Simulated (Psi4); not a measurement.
# HS (SMILES [SH]): a chain of runs

Aim: a structure relaxation (U-r2SCAN-D4/pcseg-1), then vibrational wavenumbers, then the energy (UCCSD(T)/def2-TZVP) of HS. 

The results are computed with Psi4 1.11.

### 1 Starting point

HS has 2 atoms, charge 0, and is taken as a doublet. As SMILES, `[SH]`. All atoms were displaced at random from a relaxed shape. The run starts from this shape.

Bond lengths: S1–H2 1.367 Å.

### 2 A geometry optimisation at U-r2SCAN-D4/pcseg-1 (density fitting) (run 1)

hs.xyz reads:

```xyz
2
HS
S      0.537588    -0.186688     0.292727
H     -0.626134     0.216471    -0.300141
```

hs.py reads:

```python
import psi4

psi4.set_memory(1600000000)
psi4.set_num_threads(1)
psi4.core.set_output_file('output.dat', False)

with open('hs.xyz') as f:
    atoms = ''.join(f.readlines()[2:])
mol = psi4.geometry('0 2\n' + atoms + '')

psi4.set_options({
    'basis': 'pcseg-1',
    'reference': 'uks',
    'geom_maxiter': 60,
})

result = psi4.optimize('r2scan-d4')
print(f'r2scan-d4 energy: {result:.10f} Eh')
print(mol.to_string(dtype='xyz', units='Angstrom'))
for k, v in sorted(psi4.core.scalar_variables().items()):
    print(f'{k:45s} {v:18.10f}')
```

Launch:

```
$ python hs.py
```

output.dat:

```text
[...]
  Running in c2v symmetry.
[...]
  Nuclear repulsion =    6.194415072612942
[...]
  Multiplicity = 2
[...]
  Nalpha       = 9
  Nbeta        = 8
[...]
    Number of basis functions: 23
[...]
   @DF-UKS iter   1:  -398.66989972176208   -1.96474e-01   1.24471e-02 ADIIS/DIIS
[...]
   @DF-UKS iter   6:  -398.69356759505467   -3.97904e-13   4.56379e-09 DIIS
[...]
   @S^2 Observed:                7.547220082E-01
[...]
  @DF-UKS Final Energy:  -398.69356759505467
   => Energetics <=
    Nuclear Repulsion Energy =              6.2470306666944833
    One-Electron Energy =                -562.6938642890393112
    Two-Electron Energy =                 183.7229113039146569
    DFT Exchange-Correlation Energy =     -25.9695947699498468
    Empirical Dispersion Energy =          -0.0000505066747139
    VV10 Nonlocal Energy =                  0.0000000000000000
    Total Energy =                       -398.6935675950546738
  UHF NO Occupations:
  HONO-2 :    4 A1 1.9998522
  HONO-1 :    5 A1 1.9978520
[...]
  -Total Gradient:
     Atom            X                  Y                   Z
    ------   -----------------  -----------------  -----------------
       1       -0.000000000000     0.000000000000     0.000174348735
       2       -0.000000000000    -0.000000000000     0.000148080498
[...]
    Final optimized geometry and variables:
    Molecular point group: c2v
    Full point group: C_inf_v
    Geometry (in Angstrom), charge = 0, multiplicity = 2:
    S            0.000000000000     0.000000000000     0.041417447853
    H           -0.000000000000     0.000000000000    -1.313920123301
[...]
```

The script printed:

```text
Some dependencies such as QCElemental have not yet finished migration to pydantic v2. If issues are encountered please downgrade pydantic or upgrade QCElemental as appropriate
Optimizer: Optimization complete!
r2scan-d4 energy: -398.6935675951 Eh
2
0 2 HS
S                     0.000000000000     0.000000000000     0.041417447853
H                     0.000000000000     0.000000000000    -1.313920123301

CURRENT ENERGY                                   -398.6935675951
CURRENT REFERENCE ENERGY                         -398.6935675951
DD SOLVATION ENERGY                                 0.0000000000
DFT FUNCTIONAL TOTAL ENERGY                      -398.6935170884
DFT TOTAL ENERGY                                 -398.6935675951
DFT VV10 ENERGY                                     0.0000000000
DFT XC ENERGY                                     -25.9695947699
DISPERSION CORRECTION ENERGY                       -0.0000505067
GRID ELECTRONS ALPHA                                9.0000000166
GRID ELECTRONS BETA                                 8.0000000138
GRID ELECTRONS TOTAL                               17.0000000304
NUCLEAR REPULSION ENERGY                            6.2470306667
ONE-ELECTRON ENERGY                              -562.6938642890
OPTIMIZATION ITERATIONS                             3.0000000000
PCM POLARIZATION ENERGY                             0.0000000000
PE ENERGY                                           0.0000000000
R2SCAN-D4(BJ,EEQ)ATM DISPERSION CORRECTION ENERGY      -0.0000505067
SCF ITERATION ENERGY                             -398.6935675951
SCF ITERATIONS                                      6.0000000000
SCF TOTAL ENERGY                                 -398.6935675951
TWO-ELECTRON ENERGY                               183.7229113039
XC GRID RADIAL POINTS                              75.0000000000
XC GRID SPHERICAL POINTS                          302.0000000000
XC GRID TOTAL POINTS                            42933.0000000000
```

Run time: 13 s. Hardware: 1 thread of Intel Xeon Platinum 8259CL at 2.50GHz (Skylake/Cascade Lake), shared host; peak memory 0.3 GiB.

Steps, from the record of the run:

| step | energy from the first frame kept (eV) | largest force (eV/Å) |
| --- | --- | --- |
| 0 | 0.0000 | 0.3019 |
| 1 | -0.0016 | 0.0308 |
| 2 | -0.0016 | 0.0090 |

After the run. Bond lengths: S1–H2 1.355 Å.

### 3 Vibrational wavenumbers at U-r2SCAN-D4/pcseg-1 (density fitting) (run 2)

job.in reads:

```
memory 1.6 GB

molecule mol {
  0 2
  S      0.537288    -0.186584     0.292574
  H     -0.616632     0.213179    -0.295300
  symmetry c1
}

set globals {
  basis pcseg-1
  reference uks
  t 400.0
  rotational_symmetry_number 1
}

freq("r2scan-d4")
```

Launch:

```
$ psi4 job.in job.out -n 1
```

job.out:

```text
[...]
  Running in c1 symmetry.
[...]
  Nuclear repulsion =    6.247034525454985
[...]
  Multiplicity = 2
[...]
  Nalpha       = 9
  Nbeta        = 8
[...]
    Number of basis functions: 23
[...]
   @DF-UKS iter   1:  -398.66992417670531   -1.92748e-01   7.56471e-03 DIIS/ADIIS
[...]
   @DF-UKS iter  28:  -398.69356546848826   -2.16005e-12   8.54224e-10 DIIS
[...]
   @S^2 Observed:                7.547252029E-01
[...]
  @DF-UKS Final Energy:  -398.69356546848826
   => Energetics <=
    Nuclear Repulsion Energy =              6.2347208521379498
    One-Electron Energy =                -562.6697750851549245
    Two-Electron Energy =                 183.7102801372653857
    DFT Exchange-Correlation Energy =     -25.9687408497690413
    Empirical Dispersion Energy =          -0.0000505229675447
    VV10 Nonlocal Energy =                  0.0000000000000000
    Total Energy =                       -398.6935654684882593
  UHF NO Occupations:
  HONO-2 :    7  A 1.9998502
  HONO-1 :    8  A 1.9978524
[...]
  -Total Gradient:
     Atom            X                  Y                   Z
    ------   -----------------  -----------------  -----------------
       1       -0.000000000000     0.000000000000     0.001526156749
       2       -0.000000000000     0.000000000000    -0.001208054119
[...]
  ==> Harmonic Vibrational Analysis <==
[...]
  Freq [cm^-1]                2704.3110
[...]
  IR activ [km/mol]             2.5888
[...]
  Total E_0, Enthalpy at 0 [K]                                                         -398.68740672 [Eh]
[...]
  Total H, Enthalpy at  400.00 [K]                                                     -398.68297245 [Eh]
[...]
  Total G, Gibbs energy at  400.00 [K]                                                 -398.71355010 [Eh]
[...]
```

It took 43 s on 1 thread of Intel Xeon Platinum 8259CL at 2.50GHz (Skylake/Cascade Lake), shared host; peak memory 0.29 GiB.

### 4 A single-point energy at UCCSD(T)/def2-TZVP (run 3)

input.inp reads:

```
memory 1600 mb

molecule {
  0 2
  S      0.537288    -0.186584     0.292574
  H     -0.616632     0.213179    -0.295300
}

set globals {
  basis def2-TZVP
  reference uhf
  scf_type pk
  num_frozen_docc 5
}

energy("ccsd(t)")
print_variables()
```

Launch:

```
$ psi4 input.inp input.out -n 1
```

input.out:

```text
[...]
  Running in c2v symmetry.
[...]
  Nuclear repulsion =    6.247034525454986
[...]
  Multiplicity = 2
[...]
  Nalpha       = 9
  Nbeta        = 8
[...]
    Number of basis functions: 43
[...]
   @UHF iter   1:  -398.07682013665476   -4.43471e-01   8.56927e-03 DIIS/ADIIS
[...]
   @UHF iter  13:  -398.09791975596039   -5.11591e-13   4.18939e-09 DIIS
[...]
   @S^2 Observed:                7.638162078E-01
[...]
  @UHF Final Energy:  -398.09791975596039
   => Energetics <=
    Nuclear Repulsion Energy =              6.2470345254549864
    One-Electron Energy =                -562.5675859195980593
    Two-Electron Energy =                 158.2226316381826621
    Total Energy =                       -398.0979197559604472
  UHF NO Occupations:
  HONO-2 :    2 B1 1.9996281
  HONO-1 :    5 A1 1.9937918
  HONO-0 :    2 B2 1.0000000
  LUNO+0 :    6 A1 0.0062082
  LUNO+1 :    3 B1 0.0003719
[...]
 Multipole Moments:
 ------------------------------------------------------------------------------------
     Multipole            Electronic (a.u.)      Nuclear  (a.u.)        Total (a.u.)
 ------------------------------------------------------------------------------------
 L = 1.  Multiply by 2.5417464519 to convert [e a0] to [Debye]
 Dipole X            :          0.0000000           -0.0000000           -0.0000000
 Dipole Y            :          0.0000000           -0.0000000           -0.0000000
 Dipole Z            :          0.8683586           -1.2306663           -0.3623077
 Magnitude           :                                                    0.3623077
[...]
      * MP2 total energy                      = -398.243623394623739
[...]
      * CCSD total energy                     = -398.269643824241427
[...]
      * CCSD(T) total energy                     = -398.275574301420022
[...]
```

It took 5.1 s on 1 thread of Intel Xeon Platinum 8259CL at 2.50GHz (Skylake/Cascade Lake), shared host; peak memory 0.21 GiB.

### 5 What came out

| quantity | value |
| --- | --- |
| run 1, U-r2SCAN-D4/pcseg-1: total energy at the end | -398.69357 Eh |
| run 1, U-r2SCAN-D4/pcseg-1: dipole moment | 1.13 D |
| run 1, U-r2SCAN-D4/pcseg-1: HOMO energy (highest over α and β) | -6.43 eV |
| run 1, U-r2SCAN-D4/pcseg-1: LUMO energy (lowest over α and β) | -5.35 eV |
| run 1, U-r2SCAN-D4/pcseg-1: bond length | 1.355 Å |
| run 1, U-r2SCAN-D4/pcseg-1: dispersion energy | -0.13 kJ/mol |
| run 1, U-r2SCAN-D4/pcseg-1: ⟨S²⟩ | 0.755 |
| run 2, U-r2SCAN-D4/pcseg-1: harmonic wavenumber | 2704 cm⁻¹ |
| run 2, U-r2SCAN-D4/pcseg-1: zero-point energy | 16.2 kJ/mol |
| run 2, U-r2SCAN-D4/pcseg-1: ideal-gas entropy at 400 K (symmetry number 1 as used) | 48.0 cal/(mol K) |
| run 3, UCCSD(T)/def2-TZVP: total energy | -398.27557 Eh |
| run 3, UCCSD(T)/def2-TZVP: HOMO energy (Hartree–Fock orbitals) (highest over α and β) | -10.32 eV |
| run 3, UCCSD(T)/def2-TZVP: LUMO energy (Hartree–Fock orbitals) (lowest over α and β) | 0.24 eV |
| run 3, UCCSD(T)/def2-TZVP: correlation energy (5 core orbitals frozen) | -177.7 mEh |
| run 3, UCCSD(T)/def2-TZVP: (T) correction | -5.93 mEh |
| run 3, UCCSD(T)/def2-TZVP: ⟨S²⟩ of the reference determinant | 0.764 |
| run 3, UCCSD(T)/def2-TZVP: T1 diagnostic | 0.015 |

What this shows: The optimisation (run 1, U-r2SCAN-D4/pcseg-1) took 3 steps and changed the energy by -0.002 eV. The one mode (run 2, U-r2SCAN-D4/pcseg-1) is real, so the shape is a minimum at this level. The triples (run 3, UCCSD(T)/def2-TZVP) make up 3.3 % of the correlation energy.
